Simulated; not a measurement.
# C4H5Cl: harmonic frequencies at the relaxed geometry in Python

At which frequencies does C4H5Cl vibrate? Wanted for C4H5Cl: harmonic frequencies at the relaxed geometry. SMILES: C=C1CC1Cl.

Program: an electronic-structure code, driven from Python. Level of theory: PBE0/def2-SVP. These are calculated values, not measurements.

**1. Starting point**

Bond lengths: C1–C2 1.329 Å, C2–C3 1.531 Å, C2–C4 1.528 Å, C3–C4 1.429 Å, C4–Cl5 1.782 Å, C1–H6 1.084 Å, C1–H7 1.084 Å, C3–H8 1.110 Å, C3–H9 1.110 Å, C4–H10 1.110 Å. Angles (14 of 18 angles, heavy atoms first): C1–C2–C3 152.1°, C1–C2–C4 152.2°, C3–C2–C4 55.7°, C2–C3–C4 62.0°, C2–C4–C3 62.2°, C2–C4–Cl5 111.7°, C3–C4–Cl5 115.2°, C2–C1–H6 120.0°, C2–C1–H7 120.0°, C2–C3–H8 111.9°, C2–C3–H9 111.9°, C4–C3–H8 116.1°, C4–C3–H9 117.5°, C2–C4–H10 113.4°.

The script holds or builds the structure itself.

**2. The code**

c4h5cl.py reads:

```python
"""Harmonic frequencies of C4H5Cl at its relaxed geometry."""

import dft
from ase import Atoms
import numpy as np

atoms = Atoms(["C", "C", "C", "C", "Cl", "H", "H", "H", "H", "H"], positions=[
    (1.6715, 0.2324, 0.3907),
    (0.4035, 0.0263, 0.0504),
    (-0.811, -0.8815, -0.1586),
    (-0.9619, 0.513, -0.4329),
    (-1.8126, 1.4458, 0.8244),
    (2.0879, 1.2327, 0.3492),
    (2.289, -0.5997, 0.7102),
    (-0.6866, -1.5429, -1.0413),
    (-1.2156, -1.261, 0.8034),
    (-0.9642, 0.8348, -1.4953),
])
c4h5cl = dft.Crystal.molecule_from_ase(atoms)

model = (
    c4h5cl.calculation()
    .basis(gaussian="def2-SVP")
    .functional("PBE0")
    .accuracy("medium")
)
symbols = [site.symbol for site in c4h5cl.cartesian_sites]
start = np.array([site.position_ang for site in c4h5cl.cartesian_sites], dtype=float)
summary = model.relax(force_tolerance=0.003).run().report
end = np.array(summary["positions_ang"])

print("bond        before    after (A)")
for i, j in [(0, 1), (0, 5), (0, 6), (1, 2), (1, 3), (2, 3), (2, 7), (2, 8), (3, 4), (3, 9)]:
    d0, d1 = (np.linalg.norm(xyz[i] - xyz[j]) for xyz in (start, end))
    print(f"{symbols[i]}{i}-{symbols[j]}{j}".ljust(10), f"{d0:8.4f} {d1:8.4f}")
for i, j, k in [(1, 0, 5), (1, 0, 6), (5, 0, 6), (0, 1, 2), (0, 1, 3), (2, 1, 3), (1, 2, 3), (1, 2, 7)]:
    u, v = end[i] - end[j], end[k] - end[j]
    print(f"angle {symbols[i]}{i}-{symbols[j]}{j}-{symbols[k]}{k}: {np.degrees(np.arccos(np.clip(u @ v / np.linalg.norm(u) / np.linalg.norm(v), -1, 1))):.2f} deg")

# frequencies need a stationary point, so they are taken at the relaxed geometry
minimum = dft.Crystal.molecule()
for symbol, xyz in zip(symbols, end):
    minimum = minimum.atom(symbol, xyz.tolist())
vibrating = (
    minimum.calculation()
    .basis(gaussian="def2-SVP")
    .functional("PBE0")
    .accuracy("medium")
    .phonons(temperatures=(100, 500, 100))
)
vib = vibrating.run().report["vibrations"]
sums = vib["harmonic_sums"]
modes = [m["omega_inv_cm"] for m in sums["modes_at_gamma"] if m["rigid_motion"] == "no"]
print("frequencies (1/cm):", " ".join(f"{w:.0f}" for w in modes))
print("imaginary modes:", sum(w < 0 for w in modes), " zero-point energy:", round(sums["zero_point_energy_ev"], 4), "eV")
print("T (K)   F_vib (eV)   S_vib (meV/K)   C_vib (meV/K)")
for row in zip(sums["temperatures_k"], sums["vibrational_free_energy_ev"], vib["entropy_ev_per_k"], vib["heat_capacity_ev_per_k"]):
    print(f"{row[0]:6.1f} {row[1]:11.4f} {1000 * row[2]:13.4f} {1000 * row[3]:15.4f}")
```

**3. The input behind the calls**

The package turns the script's settings into the engine's input (first run):

```yaml
crystal:
  periodic: [false, false, false]
  atoms:
    - { symbol: C, position_ang: [1.6715, 0.2324, 0.3907] }
    - { symbol: C, position_ang: [0.4035, 0.0263, 0.0504] }
    - { symbol: C, position_ang: [-0.811, -0.8815, -0.1586] }
    - { symbol: C, position_ang: [-0.9619, 0.513, -0.4329] }
    - { symbol: Cl, position_ang: [-1.8126, 1.4458, 0.8244] }
    - { symbol: H, position_ang: [2.0879, 1.2327, 0.3492] }
    - { symbol: H, position_ang: [2.289, -0.5997, 0.7102] }
    - { symbol: H, position_ang: [-0.6866, -1.5429, -1.0413] }
    - { symbol: H, position_ang: [-1.2156, -1.261, 0.8034] }
    - { symbol: H, position_ang: [-0.9642, 0.8348, -1.4953] }
accuracy: medium
basis:
  gaussian:
    orbitals: def2-SVP
hamiltonian:
  xc: pbe0
relax:
  f_tol: 0.003
```

**4. Launch**

On the command line:

```console
> python c4h5cl.py
```

Standard output:

```text
bond        before    after (A)
C0-C1        1.3289   1.3227
C0-H5        1.0843   1.0936
C0-H6        1.0843   1.0937
C1-C2        1.5306   1.4665
C1-C3        1.5280   1.4583
C2-C3        1.4292   1.5193
C2-H7        1.1100   1.0965
C2-H8        1.1105   1.0960
C3-Cl4       1.7817   1.7642
C3-H9        1.1101   1.0948
angle C1-C0-H5: 120.90 deg
angle C1-C0-H6: 121.25 deg
angle H5-C0-H6: 117.85 deg
angle C0-C1-C2: 149.70 deg
angle C0-C1-C3: 147.62 deg
angle C2-C1-C3: 62.59 deg
angle C1-C2-C3: 58.44 deg
angle C1-C2-H7: 120.27 deg
frequencies (1/cm): 155 306 327 456 612 700 809 918 934 961 1023 1051 1094 1128 1151 1262 1401 1447 1880 3125 3161 3188 3222 3263
imaginary modes: 0  zero-point energy: 2.0813 eV
T (K)   F_vib (eV)   S_vib (meV/K)   C_vib (meV/K)
 100.0      2.0801        0.0444          0.1033
 200.0      2.0695        0.1743          0.2995
 300.0      2.0441        0.3391          0.5332
 400.0      2.0010        0.5243          0.7603
 500.0      1.9390        0.7151          0.9492
```

It took 3.8 min on 1 thread of Arm Neoverse V2, shared host; peak memory 0.29 GiB.

**5. Inputs of later runs**

The engine's inputs for the other runs:

Run 2, against run 1:

```diff
@@ -4,10 +4,10 @@
-    - { symbol: C, position_ang: [1.6715, 0.2324, 0.3907] }
-    - { symbol: C, position_ang: [0.4035, 0.0263, 0.0504] }
-    - { symbol: C, position_ang: [-0.811, -0.8815, -0.1586] }
-    - { symbol: C, position_ang: [-0.9619, 0.513, -0.4329] }
-    - { symbol: Cl, position_ang: [-1.8126, 1.4458, 0.8244] }
-    - { symbol: H, position_ang: [2.0879, 1.2327, 0.3492] }
-    - { symbol: H, position_ang: [2.289, -0.5997, 0.7102] }
-    - { symbol: H, position_ang: [-0.6866, -1.5429, -1.0413] }
-    - { symbol: H, position_ang: [-1.2156, -1.261, 0.8034] }
-    - { symbol: H, position_ang: [-0.9642, 0.8348, -1.4953] }
+    - { symbol: C, position_ang: [1.6495958593408486, 0.22623638671512736, 0.38089629536081454] }
+    - { symbol: C, position_ang: [0.39385562548733455, 0.0005446985391098247, 0.03188347252401258] }
+    - { symbol: C, position_ang: [-0.7246940058839485, -0.9322871625551498, -0.13913785790788682] }
+    - { symbol: C, position_ang: [-0.8855669751033329, 0.5571016559870757, -0.3922455355414932] }
+    - { symbol: Cl, position_ang: [-1.8405082121014003, 1.5406626971508042, 0.7182461924018844] }
+    - { symbol: H, position_ang: [2.0549856626084506, 1.2418925664874585, 0.3938099224724576] }
+    - { symbol: H, position_ang: [2.312895506813387, -0.5924203208938772, 0.6741347255296991] }
+    - { symbol: H, position_ang: [-0.7586266125677656, -1.6012961660502145, -1.0072452801855327] }
+    - { symbol: H, position_ang: [-1.1927642722608773, -1.3356884513747094, 0.7660593452701415] }
+    - { symbol: H, position_ang: [-1.0091725763326953, 0.8951540959943752, -1.426201279924097] }
@@ -20,2 +20,5 @@
-relax:
-  f_tol: 0.003
+phonons:
+  temperatures:
+    t_min: 100.0
+    t_max: 500.0
+    t_step: 100.0
```

Lines on the test bed's own set-up are left out of the output.

**6. The runs side by side**

One row for each of the 2 runs:

```csv
run,kind of run,energy from run 2 (eV),SCF cycles in all,CPU time (s)
1,relaxation,0.0000,109,59
2,phonons,0.0000,377,170
```

**7. How the relaxation of run 1 went**

The steps of the relaxation:

| step | E - E(step 1) (eV) | largest force component (eV/Å) |
| --- | --- | --- |
| 1 | 0.0000 | 2.4585 |
| 2 | -0.3973 | 1.6508 |
| 3 | -0.4461 | 0.5701 |
| 4 | -0.4165 | 0.8662 |
| 5 | -0.4331 | 0.8307 |
| 6 | -0.4762 | 0.2079 |
| 7 | -0.4800 | 0.1564 |
| 8 | -0.4825 | 0.0368 |
| 9 | -0.4837 | 0.0234 |
| 10 | -0.4839 | 0.0478 |
| 11 | -0.4840 | 0.0196 |
| 12 | -0.4840 | 0.0168 |
| 13 | -0.4840 | 0.0026 |

Step 1 is the start. Steps 4, 5 were tried and not accepted.

Before: Bond lengths: C1–C2 1.329 Å, C2–C3 1.531 Å, C2–C4 1.528 Å, C3–C4 1.429 Å, C4–Cl5 1.782 Å, C1–H6 1.084 Å, C1–H7 1.084 Å, C3–H8 1.110 Å, C3–H9 1.110 Å, C4–H10 1.110 Å. Angles (14 of 18 angles, heavy atoms first): C1–C2–C3 152.1°, C1–C2–C4 152.2°, C3–C2–C4 55.7°, C2–C3–C4 62.0°, C2–C4–C3 62.2°, C2–C4–Cl5 111.7°, C3–C4–Cl5 115.2°, C2–C1–H6 120.0°, C2–C1–H7 120.0°, C2–C3–H8 111.9°, C2–C3–H9 111.9°, C4–C3–H8 116.1°, C4–C3–H9 117.5°, C2–C4–H10 113.4°.

After: Bond lengths: C1–C2 1.323 Å, C2–C3 1.466 Å, C2–C4 1.458 Å, C3–C4 1.519 Å, C4–Cl5 1.764 Å, C1–H6 1.094 Å, C1–H7 1.094 Å, C3–H8 1.097 Å, C3–H9 1.096 Å, C4–H10 1.095 Å. Angles (14 of 18 angles, heavy atoms first): C1–C2–C3 149.7°, C1–C2–C4 147.6°, C3–C2–C4 62.6°, C2–C3–C4 58.4°, C2–C4–C3 59.0°, C2–C4–Cl5 120.3°, C3–C4–Cl5 119.9°, C2–C1–H6 120.9°, C2–C1–H7 121.3°, C2–C3–H8 120.3°, C2–C3–H9 117.6°, C4–C3–H8 117.6°, C4–C3–H9 116.9°, C2–C4–H10 119.4°.

**8. Vibrations**

Frequencies (cm⁻¹; negative: imaginary): 155, 306, 327, 456, 612, 700, 809, 918, 934, 961, 1023, 1051, 1094, 1128, 1151, 1262, 1401, 1447, 1880, 3125, 3161, 3188, 3222, 3263.

**9. Results**

| quantity | value |
| --- | --- |
| runs compared | 2 |
| moves of the relaxation of run 1 | 10 |
| energy gained in run 1 | 0.484 eV |
| last largest force component of run 1 | 0.0026 eV/Å |
| highest frequency | 3263 cm⁻¹ |
| imaginary modes | 0 |
| zero-point energy | 2.081 eV |

In words: Run 1: After 10 moves the largest shift is 0.145 Å, of atom 5 (Cl). All frequencies are real, so the geometry is a minimum. The values are harmonic; measured fundamentals also hold anharmonic shifts, mostly downward for stretches. The frequencies are harmonic and unscaled, in a modest basis. 
